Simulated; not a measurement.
# CH₂Al (sextet): inputs that go wrong

3 inputs are run for CH₂Al (sextet) as typed; the log has to tell whether the result can be used and what must change.

The runs use an electronic-structure code, Gaussian basis; the settings change from run to run.

30 further runs of the same task are left out: 2 for a known fault of the program, 13 that didn't finish, 15 set aside as unsound or not needed.

## 1. What is computed

The geometry is a PBE0/def2-TZVP stationary point (not a proven minimum) of the parent state, kept for this charge and spin.

4 atoms, charge 0, spin multiplicity 6.

Atoms are counted from 1 here; the program's logs count them from 0.

Bond lengths: Al1–C2 1.925 Å, Al1–H3 1.580 Å, Al1–H4 1.580 Å. Angles: C2–Al1–H3 117.7°, C2–Al1–H4 117.7°, H3–Al1–H4 124.6°.

## 2. Try 1

in.yaml

```yaml
crystal:
  periodic: [false, false, false]
  atoms:
    - {symbol: Al, position_ang: [0.000000, 0.000000, 0.527635]}
    - {symbol: C, position_ang: [0.000000, 0.000000, -1.397228]}
    - {symbol: H, position_ang: [0.000000, 1.398998, 1.262610]}
    - {symbol: H, position_ang: [0.000000, -1.398998, 1.262610]}
basis:
  gaussian: {orbitals: def2-SVPD, fitting: {mean_field: def2-universal-jkfit}}
magnetization: {spin_polarized: false, initial_magnetization: 6}
correlation: {method: ccsd, electrons: outside_noble_gas}
output: {forces: true}
```

The run is started by

```bash
$ dft run in.yaml --threads 1 --pin off --events-out ev --progress --plain --max-ram 2393MiB
```

Standard output:

```text
Error: a molecule whose nuclei and cores have a total charge of 21 cannot have a net charge of 0 together with 6 unpaired electrons
```

It took 0.07 s on 1 thread of Intel Xeon at 2.50GHz, shared host.

What is wrong: The run was refused. The number of unpaired electrons doesn't fit the electron count. Fix: make charge and initial_magnetization agree.

## 3. Try 2

in.yaml

```yaml
crystal:
  periodic: [false, false, false]
  atoms:
    - {symbol: Al, position_ang: [0.000000, 0.000000, 0.527635]}
    - {symbol: C, position_ang: [0.000000, 0.000000, -1.397228]}
    - {symbol: H, position_ang: [0.000000, 1.398998, 1.262610]}
    - {symbol: H, position_ang: [0.000000, -1.398998, 1.262610]}
basis:
  gaussian: {orbitals: STO-3G}
magnetization: {spin_polarized: false, initial_magnetization: 5}
correlation: {method: fic_mrcisd_q, electrons: outside_noble_gas, active_space: {window: {electrons: 7, orbitals: 7}, states: [{multiplicity: 6, weights: [0]}]}}
accuracy: high
```

Launched as before.

Standard output:

```text
Error: set 0 asks for 1 states and needs as many positive weights; it has [0.0]
```

Run time: 0.06 s. Hardware: 1 thread of Intel Xeon at 2.50GHz, shared host.

Diagnosis: The run was refused. The list of states asked for (weights, spin or count) can't be met. To mend it, mend what the message names.

## 4. Try 3

in.yaml

```yaml
crystal:
  periodic: [false, false, false]
  atoms:
    - {symbol: Al, position_ang: [0.000000, 0.000000, 0.527635]}
    - {symbol: C, position_ang: [0.000000, 0.000000, -1.397228]}
    - {symbol: H, position_ang: [0.000000, 1.398998, 1.262610]}
    - {symbol: H, position_ang: [0.000000, -1.398998, 1.262610]}
basis:
  gaussian: {orbitals: def2-mTZVP}
magnetization: {spin_polarized: false, initial_magnetization: 5}
correlation: {method: sc_nevpt2, electrons: all}
accuracy: high
scf: {lower_state_search: full}
output: {forces: true}
```

The command is unchanged.

Standard output:

```text
Error: this correlation method needs an active space: name one as the reference
```

Run time: 0.07 s. Hardware: 1 thread of Intel Xeon at 2.50GHz, shared host.

**Diagnosis.** The run was refused. This method needs an active space and has none. To mend it, add an active_space block.

## 5. How the runs ended

```tsv
try	level	ended	cause	time
1	CCSD on ROHF/def2-SVPD	refused	the number of unpaired electrons doesn't fit the electron count	0.07 s
2	MRCISD+Q(7,7)/STO-3G	refused	the list of states asked for (weights, spin or count) can't be met	0.06 s
3	'sc_nevpt2'/def2-mTZVP	refused	this method needs an active space and has none	0.07 s
```

3 refused.
